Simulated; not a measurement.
Pulling on the C1–Cl2 bond in CH3Cl (SMILES CCl) (multiplicity 1 held, fragments rigid). Energies count from the point at 1.794 Å.
Geometry at that point (charge 0, multiplicity 1):
```json
[
 {"atom": "C", "x (Å)": "-1.1320", "y (Å)": "-0.0580", "z (Å)": "-0.0264"},
 {"atom": "Cl", "x (Å)": "0.6595", "y (Å)": "0.0338", "z (Å)": "0.0154"},
 {"atom": "H", "x (Å)": "-1.4222", "y (Å)": "-0.7002", "z (Å)": "-0.8524"},
 {"atom": "H", "x (Å)": "-1.4752", "y (Å)": "-0.4716", "z (Å)": "0.9171"},
 {"atom": "H", "x (Å)": "-1.5225", "y (Å)": "0.9452", "z (Å)": "-0.1677"}
]
```

Restricted levels (R-, RO-) in cc, def2 and unpolarised 6-31G sets keep to the state of the molecule at rest. Unrestricted levels (U-) break spin symmetry where that is lower. Active spaces are followed from a long bond inwards. Curves can end on different states.

Frozen-core correlation.

Codes used: the program with Gaussian orbitals.

Energies in kcal/mol.

| R (Å) | R-HF/cc-pV(T+d)Z | U-HF/cc-pV(T+d)Z | U-wB97X-V/cc-pV(T+d)Z | U-SCS-MP2/cc-pV(T+d)Z | FIC-MRCISD+Q on CASSCF(6,4)/cc-pV(T+d)Z |
|---|---|---|---|---|---|
| 1.436 | 59.5 | 59.5 | 56.9 | 58.3 | 58.7 |
| 1.615 | 9.9 | 9.9 | 9.3 | (withheld) | 10.2 |
| 1.794 | 0.0 | 0.0 | 0.0 | 0.0 | 0.0 |
| 1.974 | 7.6 | 7.6 | 7.6 | 7.2 | 6.5 |
| 2.153 | 22.2 | 22.2 | 21.9 | 21.1 | 19.4 |
| 2.422 | 47.2 | 42.7 | 46.5 | (withheld) | 40.8 |
| 2.692 | 70.4 | 51.8 | 68.0 | 76.6 | 59.2 |
| 3.140 | 101.4 | 57.0 | 85.1 | 87.6 | 78.1 |
| 3.589 | 123.7 | 58.4 | 91.4 | 90.6 | 85.3 |
| 4.127 | 142.2 | 58.9 | 93.7 | 91.6 | 87.7 |
| 4.845 | 158.0 | 59.1 | 94.5 | 92.0 | 88.4 |
| 5.742 | 169.2 | 59.2 | 94.7 | 92.1 | 88.5 |

Task: Complete the blanks.

Result: 
- 1.615, U-SCS-MP2/cc-pV(T+d)Z: 9.8
- 2.422, U-SCS-MP2/cc-pV(T+d)Z: 57.3

Doubts at one or more of the structures used: a restricted determinant that unrestricted orbitals would lower (R-HF/cc-pV(T+d)Z); a spin-contaminated determinant (U-HF/cc-pV(T+d)Z, U-wB97X-V/cc-pV(T+d)Z, U-SCS-MP2/cc-pV(T+d)Z); active orbitals that take no part (FIC-MRCISD+Q on CASSCF(6,4)/cc-pV(T+d)Z).
